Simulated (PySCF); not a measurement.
A PySCF script (with the pyscf-properties extension) for the NMR shieldings of 2-Chlorothiophene, C$_{4}$H$_{3}$ClS, on a PBE0-D3(BJ)/def2-SVP geometry:

```python
import basis_set_exchange as bse
import numpy as np
from pyscf import gto, dft
from pyscf.prop import nmr

atoms = """
Cl    2.733026    0.623554   -1.017499
C     1.133588    0.387384   -0.457924
C     0.593065   -0.768989    0.039656
C    -0.770974   -0.595700    0.408030
C    -1.227275    0.674954    0.181757
S    -0.005069    1.686595   -0.481644
H     1.157126   -1.696671    0.132497
H    -1.392122   -1.389242    0.825385
H    -2.221364    1.078117    0.369836
"""
names = dict.fromkeys(["Cl", "C", "S", "H"], "pcSseg-1")
basis = {el: gto.basis.parse(bse.get_basis(n, elements=[el], fmt="nwchem")) for el, n in names.items()}
mol = gto.M(atom=atoms, basis=basis, charge=0, verbose=0)
mf = dft.RKS(mol, xc="PBE0")
mf.grids.level = 2
mf.grids.alignment = dft.numint.BLKSIZE   # the property module wants whole blocks of grid points
mf.conv_tol = 1e-9
mf.kernel()

calc = nmr.RKS(mf)   # GIAO
C = mf.mo_coeff
Co = C[:, mf.mo_occ > 0]
resp = mf.gen_response(singlet=True, hermi=2)
def vind(x):   # induced exchange potential for any number of trial vectors
    d = np.einsum("pi,xij,qj->xpq", C, 2 * x.reshape(-1, C.shape[1], Co.shape[1]), Co, optimize=True)
    return np.einsum("xpq,pi,qj->xij", resp(d - d.transpose(0, 2, 1)), C, Co, optimize=True).ravel()
mo1, _ = nmr.rhf.solve_mo1(calc, with_cphf=vind)
sigma = calc.kernel(mo1)
for i, s in enumerate(sigma):   # ppm
    w = np.linalg.eigvalsh((s + s.T) / 2)
    print("%2d %-2s iso %8.1f  s11 %8.1f  s22 %8.1f  s33 %8.1f" % (i, mol.atom_pure_symbol(i), w.mean(), *w))
```

Q: Give the expected output.

A: 
```
 0 Cl iso    751.9  s11    512.7  s22    754.6  s33    988.6
 1 C  iso     39.0  s11    -43.4  s22     65.8  s33     94.4
 2 C  iso     53.3  s11    -26.7  s22     47.1  s33    139.4
 3 C  iso     53.5  s11    -29.1  s22     39.3  s33    150.1
 4 C  iso     53.1  s11    -34.9  s22     55.2  s33    138.9
 5 S  iso    255.0  s11     97.8  s22    288.5  s33    378.7
 6 H  iso     24.3  s11     20.9  s22     23.5  s33     28.4
 7 H  iso     24.3  s11     21.3  s22     24.3  s33     27.3
 8 H  iso     24.4  s11     21.5  s22     24.3  s33     27.3
```

These numbers come from an equivalent density-fitted implementation of the same equations, which agrees with the script to about 0.01 ppm for H and up to a few tenths of a ppm for heavy atoms, so last digits may differ.

Q: Turn these shieldings into chemical shifts. References, each an isolated molecule treated in the same way: ³⁵Cl (σref 943.27) vs HCl; ¹³C (σref 184.41), ¹H (σref 31.27) against TMS; CS2 for ³³S (σref 495.66).

A: Averaging equivalent atoms: Cl 0: 191; C 1: 145.5; C 4: 131.3; C 2: 131.1; C 3: 130.9; S 5: 241; H 7: 6.96; H 6: 6.96; H 8: 6.91 ppm. 

Size and cost of the density-fitted run: 131 basis functions, about 12 core-seconds.
